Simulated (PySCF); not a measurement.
Species: 2,2-chlorofluoropropane, C3H6ClF.
Bonds: C1–C2, C2–C3, C2–F4, C2–Cl5. Hydrogens: H6, H7, H8 on C1; H9, H10, H11 on C3.

Level: wB97X-D/pcSseg-2 in PySCF, non-relativistic, on one gas-phase PBE0-D3(BJ)/def2-TZVP geometry that isn't relaxed in the solvent. The solvent is an IEF-PCM continuum (cavity from Bondi-type radii × 1.2). The model holds no explicit solvent molecules, cavitation or dispersion.

Gas phase at wB97X-D/pcSseg-2: HOMO -10.56 eV, LUMO 2.25 eV, dipole 2.50 D.

Question: What does the continuum do to the energy, the frontier levels and the dipole at wB97X-D/pcSseg-2 in chloroform?

Answer: 
| solvent | ε | E(solvent) − E(gas) (kcal/mol) | polarisation term (kcal/mol) | distortion of the solute (kcal/mol) | HOMO (eV) | LUMO (eV) | dipole (D) |
| --- | --- | --- | --- | --- | --- | --- | --- |
| chloroform | 4.711 | -2.67 | -2.98 | 0.31 | -10.62 | 2.42 | 3.03 |

The first energy column is the sum of the next two and covers electrostatics alone.

Question: Which radius a makes the point-dipole formula ΔE = −[(ε − 1)/(2ε + 1)]·μ²/a³ give the value in chloroform, with the gas-phase dipole?

Answer: μ = 0.985 au and |ΔE| = 0.00425 Eh give a = 2.29 Å; the farthest nucleus lies 2.17 Å from the centroid of the nuclei. The formula assumes a rigid point dipole at the centre of a sphere.

Note: wB97X-D ran without an empirical dispersion term, which enters the total energy and its gradient alone.

Of two timed runs behind this (wB97X-D/pcSseg-2 NMR shielding; inputs of 11 atoms), the shorter took 21 s of wall time and the longer 23 s, on one thread of AMD EPYC 9R45. The hosts were shared, so the times are rough.
